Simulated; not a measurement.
Abstraction of Cl: CCl3F + MgH → CCl2F + MgHCl

Species: CCl3F `FC(Cl)(Cl)Cl`, singlet; MgH, doublet; CCl2F (dichlorofluoromethyl radical) `F[C](Cl)Cl`, doublet; MgHCl `[MgH][Cl]`, singlet. A radical takes Cl: the energy is the difference in strength between the C–Cl bond broken and the Mg–Cl bond made.

Shapes, held fixed at every level: PBE0-D4/def2-TZVP. Programs: an electronic-structure code. The zero-point and thermal change to 298 K, harmonic and unscaled (PBE0-D4/def2-TZVP), is +1.1 kJ/mol.

```tsv
level	kind	ΔH(298 K) (kJ/mol)	less CCSD(T)/def2-TZVPP	core time (sum over the molecules)
MP2/def2-SVP	perturbation theory	-153.8	+6.0	–
HF/def2-SVP	Hartree–Fock	-211.9	-52.1	–
SPW92/def2-TZVPP	LDA	-124.9	+34.9	7 s
PBE-D4/def2-TZVPP	GGA	-147.3	+12.5	12 s
B3LYP-D4/def2-TZVPP	global hybrid	-166.8	-7.0	21 s
wB97X-V/def2-TZVPP	range-separated hybrid	-169.4	-9.6	36 s
B2PLYP/def2-TZVPP	double hybrid	-171.3	-11.5	23 s
CCSD(T)/def2-TZVPP	coupled cluster or CI	-159.8	0.0	2 min
```

The highest level, CCSD(T)/def2-TZVPP, gives ΔH(298 K) = -159.8 kJ/mol; the levels span -211.9 to -124.9. The column of differences is taken from that level and isn't an error. No measured value is set beside it here. Open shells run unrestricted. Outer-core shells of Mg are correlated in most correlated rows, in sets that cover them unevenly. Core time is wall time times threads, on shared x86 and Arm servers, and rough.

Time and hardware: 32 timed runs behind this (inputs of 2 to 5 atoms) took 0.25 to 34 s of wall time each (median 1.4 s), on 2 to 4 threads of AMD EPYC 7R13 or Arm Neoverse V1 (where recorded). Some hosts were shared with other jobs. The program was a development build.
